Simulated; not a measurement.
Basis-set extrapolation for C6H7N, SMILES `N#CC1C=CCC1` (PBE0-D4/def2-TZVP geometry, frozen core). Multiplicity 1, RHF reference.

```tsv
	def2-TZVPP	def2-QZVPP
HF	-285.813637	-285.825568
MP2 correlation	-1.150620	-1.223660
CCSD(T) correlation	-1.244006	not run
```

Energies in hartree. Use E(X) = E(∞) + A·exp(−7.88·√X) for Hartree–Fock and E(X) = E(∞) + B·X^(−2.97) for correlation, with X = 3 and 4, and add CCSD(T) minus MP2 of the smaller set to the MP2 limit.

What is the CCSD(T) energy at the basis-set limit?

HF limit: -285.825568 + (-0.011931) × 0.13774 = -285.82721. MP2 limit: -1.223660 + (-0.073040) × 0.74074 = -1.27776. Higher-order term: -1.244006 − (-1.150620) = -0.09339. Total: -287.19836 hartree, 369.5 kJ/mol below CCSD(T)/def2-TZVPP.

Wall time of a run on this molecule: PBE0-D4/def2-TZVP vibrational analysis, 1.7 min. It ran on one NVIDIA H100 GPU, with 2 threads of AMD EPYC 7R13. Shared host and GPU; development build.
